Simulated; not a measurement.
**Nudged elastic band run: BH$_{4}$NO**

The input (input.yaml):

```yaml
crystal:
  periodic: [false, false, false]
  atoms:
    - { symbol: "N", position_ang: [-0.955147, 0.172763, -0.445887] }
    - { symbol: B, position_ang: [0.297787, 0.153831, 0.197706] }
    - { symbol: O, position_ang: [1.033211, -1.013946, 0.190336] }
    - { symbol: H, position_ang: [-1.344113, -0.6447, -0.917114] }
    - { symbol: H, position_ang: [-1.546525, 0.999484, -0.479004] }
    - { symbol: H, position_ang: [0.701936, 1.170211, 0.745991] }
    - { symbol: H, position_ang: [1.874151, -0.905643, 0.662271] }
basis:
  gaussian: { orbitals: def2-SVP }
hamiltonian:
  xc: pbe
neb:
  order_check: false
  images: 7
  f_tol: 0.05
  max_iterations: 60
  final_atoms:
    - { symbol: "N", position_ang: [-0.95492048, 0.1726719, -0.44645112] }
    - { symbol: B, position_ang: [0.29777611, 0.15373637, 0.19811924] }
    - { symbol: O, position_ang: [1.03359609, -1.01396643, 0.18921941] }
    - { symbol: H, position_ang: [-1.54729393, 0.99881435, -0.47646841] }
    - { symbol: H, position_ang: [-1.34363737, -0.64377497, -0.91975955] }
    - { symbol: H, position_ang: [0.70175279, 1.16927156, 0.74816162] }
    - { symbol: H, position_ang: [1.8740268, -0.90475279, 0.66147781] }
  initial_path:
    images:
      - { positions_ang: [[-0.955147, 0.172763, -0.445887], [0.297787, 0.153831, 0.197706], [1.033211, -1.013946, 0.190336], [-1.344113, -0.6447, -0.917114], [-1.546525, 0.999484, -0.479004], [0.701936, 1.170211, 0.745991], [1.874151, -0.905643, 0.662271]] }
      - { positions_ang: [[-0.9554704, 0.09050631, -0.45680161], [0.2612626, 0.12265901, 0.26587089], [1.07009576, -1.004316, 0.26501484], [-1.44407794, -0.40325112, -0.72304105], [-1.33087764, 0.8439913, -0.71219522], [0.57808127, 1.12244397, 0.85894044], [1.88228634, -0.84003347, 0.45651072]] }
      - { positions_ang: [[-0.9557938, 0.00824961, -0.46771622], [0.22473821, 0.09148702, 0.33403579], [1.10698052, -0.99468599, 0.33969367], [-1.54404288, -0.16180225, -0.52896811], [-1.11523027, 0.68849859, -0.94538644], [0.45422655, 1.07467695, 0.97188988], [1.89042168, -0.77442393, 0.25075043]] }
      - { positions_ang: [[-0.9561172, -0.07400708, -0.47863082], [0.18821381, 0.06031503, 0.40220068], [1.14386528, -0.98505599, 0.41437251], [-1.64400782, 0.07964663, -0.33489516], [-0.89958291, 0.53300589, -1.17857767], [0.33037182, 1.02690992, 1.08483931], [1.89855701, -0.7088144, 0.04499015]] }
      - { positions_ang: [[-0.95644061, -0.15626378, -0.48954543], [0.15168942, 0.02914304, 0.47036558], [1.18075004, -0.97542599, 0.48905134], [-1.74397276, 0.32109551, -0.14082221], [-0.68393554, 0.37751319, -1.41176889], [0.2065171, 0.97914289, 1.19778875], [1.90669235, -0.64320486, -0.16077013]] }
      - { positions_ang: [[-0.95606057, -0.07402986, -0.47877186], [0.18821109, 0.06029137, 0.40230399], [1.14396155, -0.9850611, 0.41409336], [-1.69480305, 0.49052522, -0.22473376], [-0.848861, 0.12219115, -1.28876655], [0.33032602, 1.02667506, 1.08538197], [1.89852596, -0.70859184, 0.04479185]] }
      - { positions_ang: [[-0.95568054, 0.00820406, -0.46799828], [0.22473276, 0.09143971, 0.33424241], [1.10717307, -0.99469621, 0.33913538], [-1.64563334, 0.65995493, -0.30864531], [-1.01378646, -0.13313089, -1.16576422], [0.45413494, 1.07420722, 0.97297519], [1.89035957, -0.77397883, 0.25035384]] }
      - { positions_ang: [[-0.95530051, 0.09043798, -0.4572247], [0.26125444, 0.12258804, 0.26618082], [1.07038458, -1.00433132, 0.26417739], [-1.59646364, 0.82938464, -0.39255686], [-1.17871191, -0.38845293, -1.04276189], [0.57794386, 1.12173939, 0.8605684], [1.88219318, -0.83936581, 0.45591583]] }
      - { positions_ang: [[-0.95492048, 0.1726719, -0.44645112], [0.29777611, 0.15373637, 0.19811924], [1.03359609, -1.01396643, 0.18921941], [-1.54729393, 0.99881435, -0.47646841], [-1.34363737, -0.64377497, -0.91975955], [0.70175279, 1.16927156, 0.74816162], [1.8740268, -0.90475279, 0.66147781]] }
```

Launched with:

```bash
$ dft run input.yaml --threads 1 --pin off --max-ram 2048MiB --backend cpu --events-out ev --progress --plain --runs-dir out
```

Output, in part (warnings, iteration lines, the closing report on the highest movable image, with atoms numbered from 0):

```
NEB end point (image 0): max|allowed force component| = 9.926e-3 eV/Å (the criterion of neb.relax_end_points is 1.000e-2)
NEB end point (image 8): max|allowed force component| = 8.253e-3 eV/Å (the criterion of neb.relax_end_points is 1.000e-2)
NEB iter   1: max|band force component| = 7.589e1 eV/Å  barrier→ = 13.5385 eV  barrier← = 13.5385 eV  Δτ_max = 0.1989 Å  (220 SCF iters)
NEB iter   2: max|band force component| = 1.718e1 eV/Å  barrier→ = 2.8674 eV  barrier← = 2.8674 eV  Δτ_max = 0.2000 Å  (219 SCF iters)
NEB iter   3: max|band force component| = 9.673e0 eV/Å  barrier→ = 1.7860 eV  barrier← = 1.7860 eV  Δτ_max = 0.1986 Å  (211 SCF iters)
NEB iter   4: max|band force component| = 2.851e0 eV/Å  barrier→ = 1.4246 eV  barrier← = 1.4246 eV  Δτ_max = 0.1922 Å  (213 SCF iters)
NEB iter   5: max|band force component| = 2.149e0 eV/Å  barrier→ = 1.4387 eV  barrier← = 1.4387 eV  Δτ_max = 0.1987 Å  (206 SCF iters)
NEB iter   6: max|band force component| = 1.450e0 eV/Å  barrier→ = 0.9890 eV  barrier← = 0.9890 eV  Δτ_max = 0.2000 Å  (206 SCF iters)
NEB iter   7: max|band force component| = 2.016e0 eV/Å  barrier→ = 0.8793 eV  barrier← = 0.8793 eV  Δτ_max = 0.0994 Å  (201 SCF iters)
NEB iter   8: max|band force component| = 1.237e0 eV/Å  barrier→ = 0.8578 eV  barrier← = 0.8579 eV  Δτ_max = 0.0990 Å  (184 SCF iters)
NEB iter   9: max|band force component| = 6.209e-1 eV/Å  barrier→ = 0.8338 eV  barrier← = 0.8338 eV  Δτ_max = 0.0922 Å  (186 SCF iters)
NEB iter  10: max|band force component| = 3.315e-1 eV/Å  barrier→ = 0.8391 eV  barrier← = 0.8391 eV  CI = image 4  Δτ_max = 0.0450 Å  (189 SCF iters)
NEB iter  11: max|band force component| = 3.440e-1 eV/Å  barrier→ = 0.8480 eV  barrier← = 0.8480 eV  CI = image 4  Δτ_max = 0.0226 Å  (191 SCF iters)
NEB iter  12: max|band force component| = 2.477e-1 eV/Å  barrier→ = 0.8399 eV  barrier← = 0.8399 eV  CI = image 4  Δτ_max = 0.0198 Å  (194 SCF iters)
NEB iter  13: max|band force component| = 3.636e-2 eV/Å  barrier→ = 0.8362 eV  barrier← = 0.8362 eV  CI = image 4  Δτ_max = 0.0000 Å  (369 SCF iters)
Total energy: -4271.67488726 eV, -156.9811566617 hartree
Atom 0 at    -0.966281    -0.088402    -0.621629 Å, force     0.003196    -0.012174    -0.024134 eV/Å
Atom 1 at     0.256220     0.050546     0.175085 Å, force     0.007828    -0.006605     0.003456 eV/Å
Atom 2 at     1.161699    -0.966835     0.112362 Å, force     0.008872     0.004187     0.000407 eV/Å
Atom 3 at    -1.794598    -0.009634    -0.014679 Å, force    -0.009242     0.009805     0.015980 eV/Å
Atom 4 at    -1.060390     0.712150    -1.263539 Å, force     0.001476     0.001009     0.003342 eV/Å
Atom 5 at     0.525971     1.016206     0.895146 Å, force     0.000068     0.000928     0.002675 eV/Å
Atom 6 at     1.938679    -0.782031     0.671553 Å, force    -0.012198     0.002850    -0.001725 eV/Å
Dipole moment:     0.078877     0.296497     0.216145 e Å
```

The run converged. A vibrational analysis at the climbing image gives one clearly imaginary mode, 498i cm⁻¹: a first-order saddle point.

Final band (atoms are numbered from 1 in the order of the input):

```csv
image,path coordinate (Å),energy (kcal/mol),dihedral H5–N1–B2–O3 (°)
0,0.00,0.0,-180
1,0.40,3.3,-167
2,0.81,10.7,-157
3,1.21,17.0,-143
4,1.61,19.3,-123
5,2.01,16.9,-98
6,2.42,10.5,-67
7,2.82,3.2,-30
8,3.22,0.0,0
```

Time of the run: 85 s on 1 thread of Intel(R) Xeon(R) Platinum 8488C (Sapphire Rapids), on a shared host, peak memory 0.11 GiB.
